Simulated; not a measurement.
Reaction: C2H6N (SMILES [N](C)C, doublet) → C2H6N (SMILES NC[CH2], doublet)
Each species at its own B3LYP-D3(BJ)/def2-TZVP minimum, one conformer.

Total energies in hartree. Radicals and triplets start from unrestricted determinants; spin-orbit coupling is neglected. Cores are frozen in correlated methods. No relativity.

```csv
species,HF/cc-pVTZ,CCSD(T)/cc-pVTZ,HF/cc-pVQZ,CCSD(T)/cc-pVQZ,CCSD(T)/cc-pVDZ,CCSDT(Q)/cc-pVDZ
"1: C2H6N (SMILES C[N]C, doublet)",-133.67737,-134.26673,-133.68681,-134.30731,-134.12407,-134.12576
"2: C2H6N (SMILES [CH2]CN, doublet)",-133.67052,-134.26688,-133.68023,-134.30825,-134.12038,-134.12209
```

Q: Work out the isomerisation energy (0 K, harmonic B3LYP-D3(BJ) zero-point energies) in kcal/mol: take Hartree-Fock from cc-pVQZ, extrapolate the CCSD(T) correlation energy as X^-3 (X = 3, 4), and add CCSDT(Q) - CCSD(T) in cc-pVDZ. The further terms named in the bracket sum to +0.00105 hartree. 1 hartree = 627.51 kcal/mol.

A: 
Species 1: correlation (64·(-0.62050) - 27·(-0.58936))/37 = -0.64322; step -0.00169; E1 = -133.68681 + (-0.64322) + (-0.00169) = -134.33172
Species 2: correlation (64·(-0.62802) - 27·(-0.59636))/37 = -0.65112; step -0.00171; E2 = -133.68023 + (-0.65112) + (-0.00171) = -134.33306
-1·E1 +1·E2 +0.00105 = -0.00029 hartree = -0.2 kcal/mol.
